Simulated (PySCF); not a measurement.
# One shape, several levels: triplet C2H3FO

Wanted: a comparison of 6 runs (UHF/STO-3G, UHF/3-21G, UB3LYP/6-31G*, U-wB97M-V/aug-cc-pVDZ, UB2PLYP/aug-cc-pVDZ, USCS-MP2/aug-cc-pVDZ) of triplet C2H3FO. Input form: a Python script.

The calculation is run with PySCF 2.14.0.

1 further run of the same task is left out (set aside as unsound or not needed).

**1. The system as given**

The species is C2H3FO (7 atoms), meant as a triplet with charge 0. SMILES of the parent species: `CC(=O)F`. The shape is that of a GFN2-xTB optimisation. That shape belongs to the parent species and isn't relaxed for this state.

Bond lengths: C1–C2 1.485 Å, C2–O3 1.178 Å, C2–F4 1.369 Å, C1–H5 1.085 Å, C1–H6 1.089 Å, C1–H7 1.089 Å. Angles: C1–C2–O3 130.8°, C1–C2–F4 110.2°, O3–C2–F4 119.0°, C2–C1–H5 110.1°, C2–C1–H6 109.3°, C2–C1–H7 109.1°, H5–C1–H6 110.5°, H5–C1–H7 110.2°, H6–C1–H7 107.7°.

**2. A single-point energy at UHF/STO-3G (run 1)**

mol.xyz reads:

```xyz
7
C2H3FO
C      0.487480     0.014070     0.446580
C     -0.696460    -0.034420    -0.448050
O     -1.843570    -0.137060    -0.201820
F     -0.304710     0.066810    -1.755740
H      0.179210    -0.110540     1.479800
H      1.186800    -0.769790     0.161010
H      0.991240     0.970930     0.318210
```

run.py reads:

```python
from pyscf import gto, scf

mol = gto.M(
    atom='mol.xyz',
    max_memory=1860,
    basis='sto-3g',
    spin=2,
    verbose=4,
)

mf = scf.UHF(mol)
mf.conv_tol = 1e-10
mf.kernel()
if not mf.converged:
    mf = mf.newton().run(mf.mo_coeff, mf.mo_occ)

e_final = mf.e_tot
print('Final energy', e_final)
```

The run is started by

```bash
OMP_NUM_THREADS=1 python run.py
```

The log of the run:

```text
PySCF version 2.14.0

[... 42 lines left out ...]
WARN: HOMO 0.13826612311234 >= LUMO -0.352005363719579
[... 74 lines left out ...]
converged SCF energy = -248.288546357194  <S^2> = 2.0059455  2S+1 = 3.003961
Final energy -248.2885463571944
```

Wall time 0.56 s (1 thread of Arm Neoverse V2, shared host); peak memory 0.1 GiB.

**3. The energy at UHF/3-21G (run 2)**

input.xyz reads:

```xyz
7

C      0.487480     0.014070     0.446580
C     -0.696460    -0.034420    -0.448050
O     -1.843570    -0.137060    -0.201820
F     -0.304710     0.066810    -1.755740
H      0.179210    -0.110540     1.479800
H      1.186800    -0.769790     0.161010
H      0.991240     0.970930     0.318210
```

run.py reads:

```python
from pyscf import gto

mol = gto.Mole()
mol.atom = 'input.xyz'
mol.spin = 2
mol.basis = '3-21g'
mol.verbose = 4
mol.charge = 0
mol.max_memory = 1860
mol.build()

calc0 = mol.UHF()
calc0.conv_tol = 1e-10
calc0.kernel()
if not calc0.converged:
    calc0 = calc0.newton().run(calc0.mo_coeff, calc0.mo_occ)

etot = calc0.e_tot
print('Final energy', etot)
```

The run is started by

```bash
OMP_NUM_THREADS=1 python run.py
```

The log of the run:

```text
PySCF version 2.14.0

[... 42 lines left out ...]
WARN: HOMO 0.0709439141328829 >= LUMO -0.395297131185546
[... 86 lines left out ...]
converged SCF energy = -250.246038132018  <S^2> = 2.0125014  2S+1 = 3.0083227
Final energy -250.24603813201762
```

It took 0.74 s on 1 thread of Arm Neoverse V2, shared host; peak memory 0.12 GiB.

Runs 3 to 5 aren't shown in full; the table further down has their settings and results.

**4. A single-point energy at USCS-MP2/aug-cc-pVDZ (run 6)**

run.py reads:

```python
from pyscf import gto, mp

system = gto.M(
    atom=[
    ('C', (0.487480, 0.014070, 0.446580)),
    ('C', (-0.696460, -0.034420, -0.448050)),
    ('O', (-1.843570, -0.137060, -0.201820)),
    ('F', (-0.304710, 0.066810, -1.755740)),
    ('H', (0.179210, -0.110540, 1.479800)),
    ('H', (1.186800, -0.769790, 0.161010)),
    ('H', (0.991240, 0.970930, 0.318210)),
],
    spin=2,
    charge=0,
    max_memory=1860,
    basis='aug-cc-pvdz',
    verbose=3,
)

mf = system.UHF()
mf.conv_tol = 1e-10
mf.kernel()
if not mf.converged:
    mf = mf.newton().run(mf.mo_coeff, mf.mo_occ)

pt = mp.MP2(mf, frozen=4).run()
etot = mf.e_tot + 1.2 * pt.e_corr_os + pt.e_corr_ss / 3
print('E = %.10f Eh' % etot)
```

The run is started by

```bash
OMP_NUM_THREADS=1 python run.py
```

The log of the run:

```text
WARN: HOMO 0.0296824158768105 >= LUMO -0.402011390243247

WARN: HOMO -0.163745769762554 >= LUMO -0.343903649563249

WARN: HOMO -0.133794847852609 >= LUMO -0.164461743407401

converged SCF energy = -251.663385527602  <S^2> = 2.0201958  2S+1 = 3.0134338
E(UMP2) = -252.275871803468  E_corr = -0.612486275866539
E(SCS-UMP2) = -252.260165295492  E_corr = -0.596779767890319
E = -252.2601652955 Eh
```

It took 9.3 s on 1 thread of Arm Neoverse V2, shared host; peak memory 0.41 GiB.

**5. The series**

```
run                                level  integration grid  nlc grid  energy (Eh)  dipole moment (D) of the reference  HOMO energy (eV)  LUMO energy (eV)  wall time
  1                           UHF/STO-3G                 –         –  -248.288546                                1.14             -5.10              5.66     0.56 s
  2                            UHF/3-21G                 –         –  -250.246038                                1.98             -7.42              1.06     0.74 s
  3  UB3LYP/6-31G* (spherical functions)                 5         –  -252.884528                                1.60             -2.85                 –       19 s
  4                U-wB97M-V/aug-cc-pVDZ                 5         1  -252.840784                                1.72             -5.72             -3.75    4.1 min
  5                  UB2PLYP/aug-cc-pVDZ                 5         –  -252.710671                                1.75             -5.04             -3.73       68 s
  6                 USCS-MP2/aug-cc-pVDZ                 –         –  -252.260165                                1.81             -7.53              0.25      9.3 s
```

**6. Results**

```
                                                         quantity          value
                                              run 6: total energy  -252.26017 Eh
                      run 6: dipole moment (Hartree–Fock density)         1.81 D
run 6: HOMO energy (Hartree–Fock orbitals) (highest over α and β)       -7.53 eV
 run 6: LUMO energy (Hartree–Fock orbitals) (lowest over α and β)        0.25 eV
               run 6: correlation energy (4 core orbitals frozen)     -596.8 mEh
                         run 6: ⟨S²⟩ of the reference determinant          2.020
```

In words: Over runs 1, 2, 3, 4, 5 the dipole moment (its size) runs from 1.14 D (UHF/STO-3G) to 1.98 D (UHF/3-21G). Totals of different functionals can't be ranked against each other. In run 1 the basis is minimal, so the values are rough. All runs together took 5.7 min, the longest 4.1 min.
